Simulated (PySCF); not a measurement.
# CH3 (methyl radical): U-r2SCAN/cc-pVTZ

What is the energy change on altering one bond length of CH3 (methyl radical) at U-r2SCAN/cc-pVTZ? 

Program for the calculation: PySCF 2.14.0.

4 further runs of the same task are left out: 4 set aside as unsound or not needed. Runs told in other sessions of the task aren't counted.

## (1) The molecule

CH3 has 4 atoms, charge 0, and is taken as a doublet. SMILES: `[CH3]`. The coordinates come from a PBE0-D4/def2-TZVP relaxation.

Bond lengths: C1–H2 1.080 Å, C1–H3 1.080 Å, C1–H4 1.080 Å. Angles: H2–C1–H3 120.0°, H2–C1–H4 120.0°, H3–C1–H4 120.0°.

## (2) The energy at U-r2SCAN/cc-pVTZ

Input file input.py:

```python
from pyscf import gto, dft

mol = gto.M(
    atom=[
    ('C', (-0.000000, -0.000000, 0.000000)),
    ('H', (0.091200, 0.901900, 0.587200)),
    ('H', (-0.883200, -0.167600, -0.598700)),
    ('H', (0.792000, -0.734300, 0.011400)),
],
    max_memory=1860,
    basis='cc-pvtz',
    verbose=3,
    spin=1,
)

mf = dft.UKS(mol)
mf.xc = 'r2scan'
mf.conv_tol = 1e-10
mf.grids.level = 5
mf.kernel()
if not mf.converged:
    mf = mf.newton().run(mf.mo_coeff, mf.mo_occ)

e_tot = mf.e_tot
print('E = %.10f Eh' % e_tot)
```

On the command line:

```console
$ OMP_NUM_THREADS=1 python input.py
```

The program printed:

```text
converged SCF energy = -39.8280907684356  <S^2> = 0.75644582  2S+1 = 2.0064355
E = -39.8280907684 Eh
```

Wall time 14 s (1 thread of Arm Neoverse V2, shared host); peak memory 0.39 GiB.

## (3) The distorted shape at the same level

Input file job.py:

```python
from pyscf import gto, dft

molecule = gto.M(
    atom='C 0.706523 0.134073 0.478935; H 0.797723 1.035973 1.066135; H -0.883200 -0.167600 -0.598700; H 1.498523 -0.600227 0.490335',
    spin=1,
    verbose=4,
    max_memory=1860,
    basis='cc-pvtz',
)

mf = dft.UKS(molecule)
mf.xc = 'r2scan'
mf.conv_tol = 1e-10
mf.grids.level = 5
mf.kernel()
if not mf.converged:
    mf = mf.newton().run(mf.mo_coeff, mf.mo_occ)

etot = mf.e_tot
print('E = %.10f Eh' % etot)
```

On the command line:

```console
$ OMP_NUM_THREADS=1 python job.py
```

The program printed:

```text
PySCF version 2.14.0

[INPUT] num. atoms = 4
[INPUT] num. electrons = 9
[INPUT] charge = 0
[INPUT] spin (= nelec alpha-beta = 2S) = 1
[INPUT] symmetry False subgroup None
[INPUT] Mole.unit = angstrom
[INPUT] Symbol           X                Y                Z      unit          X                Y                Z       unit  Magmom
[INPUT]  1 C      0.706523000000   0.134073000000   0.478935000000 AA    1.335134970706   0.253361250699   0.905055981469 Bohr   0.0
[INPUT]  2 H      0.797723000000   1.035973000000   1.066135000000 AA    1.507477993266   1.957705242444   2.014703161813 Bohr   0.0
[INPUT]  3 H     -0.883200000000  -0.167600000000  -0.598700000000 AA   -1.669006113216  -0.316718098477  -1.131379030777 Bohr   0.0
[INPUT]  4 H      1.498523000000  -0.600227000000   0.490335000000 AA    2.831798061362  -1.134264642569   0.926598859289 Bohr   0.0

nuclear repulsion = 8.19408718683509
number of shells = 27
number of NR pGTOs = 90
number of NR cGTOs = 72
basis = cc-pvtz
ecp = {}

[... 98 lines left out ...]
converged SCF energy = -39.6944708879363  <S^2> = 0.98866955  2S+1 = 2.2259106
E = -39.6944708879 Eh
```

It took 23 s on 1 thread of Arm Neoverse V2, shared host; peak memory 0.39 GiB.

## (4) What came out

At U-r2SCAN/cc-pVTZ:

| quantity | value |
| --- | --- |
| first shape: total energy | -39.82809 Eh |
| first shape: dipole moment | 0.00 D |
| first shape: HOMO energy (highest over α and β) | -5.85 eV |
| first shape: LUMO energy (lowest over α and β) | -1.92 eV |
| first shape: ⟨S²⟩ | 0.756 |
| distorted shape: total energy | -39.69447 Eh |
| distorted shape: dipole moment | 0.50 D |
| distorted shape: HOMO energy (highest over α and β) | -6.16 eV |
| distorted shape: LUMO energy (lowest over α and β) | -2.44 eV |
| distorted shape: ⟨S²⟩ | 0.989 |
| energy change with the C1–H3 bond stretched from 1.080 to 1.944 Å | 3.636 eV |

What this shows: With the C1–H3 bond stretched from 1.080 to 1.944 Å the energy rises by 3.64 eV (351 kJ/mol). The first shape isn't relaxed at this level, so the change isn't measured from a minimum. Mulliken charges (first shape) run from -0.35 on C1 to +0.12 on H2. ⟨S²⟩ (distorted shape) is 0.99 where a pure doublet has 0.75: the reference is spin-contaminated.
